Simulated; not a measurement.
Geometry (Å), basis aug-cc-pVDZ:
```xyz
6

C     -0.71994    -0.04380    -0.00540
C      0.71994     0.04380     0.00540
H     -1.33154     0.49434     0.71320
H     -1.25097    -0.65147    -0.73258
H      1.33086    -0.64327     0.58397
H      1.25165     0.80040    -0.56458
```

Output of a run of the program:

```
WARN dft: RAYON_NUM_THREADS=1 ignored (pool sized by the plan → 1); use --threads N
Functional definition: HF
integrals: 0.12 GiB planned
812 factors; integrals over basis functions are off by at most 5.4e-4 eV
mean field: 0.17 GiB planned
mean field evaluation 1: about -2119.7310 eV, gradient 1.7e1 eV
mean field evaluation 2: about -2119.7311 eV, gradient 1.7e1 eV
mean field evaluation 4: about -2121.7469 eV, gradient 2.0e0 eV
mean field evaluation 8: about -2121.8088 eV, gradient 1.0e-4 eV
mean field evaluation 16: about -2121.8079 eV, gradient 2.1e-1 eV
mean field -2121.80877364 eV, -77.9750342177 hartree, gradient 1.3e-6 eV, S^2 2.013567; 0 other end points of the search recorded, 0 dependent functions left out
2 core orbitals not correlated
reference -2121.80877364 eV, -77.9750342177 hartree; 7, 5 occupied and 73, 75 virtual orbitals, 812 factors
densities: 0.68 GiB planned
second order -6.66961200 eV of doubles, -0.00000000 eV of singles
coupled cluster: 0.46 GiB planned
cycle   1  -7.38321284 eV  change   -7.1e-1 eV  update   5.9e-2
cycle   2  -7.62736350 eV  change   -2.4e-1 eV  update   2.1e-2
cycle   3  -7.65849204 eV  change   -3.1e-2 eV  update   8.9e-3
cycle   4  -7.65772916 eV  change    7.6e-4 eV  update   3.7e-3
cycle   5  -7.65786687 eV  change   -1.4e-4 eV  update   1.1e-3
cycle   6  -7.65801979 eV  change   -1.5e-4 eV  update   3.0e-4
cycle   7  -7.65802627 eV  change   -6.5e-6 eV  update   1.1e-4
cycle   8  -7.65802571 eV  change    5.6e-7 eV  update   4.0e-5
cycle   9  -7.65802063 eV  change    5.1e-6 eV  update   1.3e-5
cycle  10  -7.65802064 eV  change   -8.6e-9 eV  update   4.8e-6
cycle  11  -7.65802127 eV  change   -6.3e-7 eV  update   1.7e-6
perturbative correction -0.20664447 eV, -0.0075940444 hartree
the calculation of the forces begins
Total energy: -2129.67343939 eV, -78.2640553530 hartree
Atom 0 at    -0.719939    -0.043804    -0.005404 Å, force    -0.577316    -0.035126    -0.004333 eV/Å
Atom 1 at     0.719939     0.043804     0.005404 Å, force     0.577316     0.035126     0.004333 eV/Å
Atom 2 at    -1.331540     0.494337     0.713196 Å, force    -0.247430     0.231767     0.308386 eV/Å
Atom 3 at    -1.250973    -0.651466    -0.732581 Å, force    -0.212868    -0.259773    -0.311841 eV/Å
Atom 4 at     1.330865    -0.643272     0.583966 Å, force     0.247140    -0.295659     0.248086 eV/Å
Atom 5 at     1.251648     0.800400    -0.564581 Å, force     0.213157     0.323665    -0.244631 eV/Å
Dipole moment:    -0.000000    -0.000000     0.000000 e Å
```

### Question
Write an input that produces this run.

### Answer
This is not unique; one that fits is 
Input:
```yaml
crystal:
  periodic: [false, false, false]
  atoms:
    - {symbol: C, position_ang: [-0.71993907, -0.04380357, -0.00540404]}
    - {symbol: C, position_ang: [0.71993907, 0.04380357, 0.00540404]}
    - {symbol: H, position_ang: [-1.33153966, 0.49433659, 0.71319632]}
    - {symbol: H, position_ang: [-1.25097276, -0.65146555, -0.73258128]}
    - {symbol: H, position_ang: [1.33086456, -0.64327154, 0.58396641]}
    - {symbol: H, position_ang: [1.25164786, 0.80040050, -0.56458145]}
basis:
  gaussian:
    orbitals: aug-cc-pVDZ
magnetization: {spin_polarized: true, initial_magnetization: 2}
correlation: {method: ccsd_t, electrons: outside_noble_gas}
output: {forces: true}
```
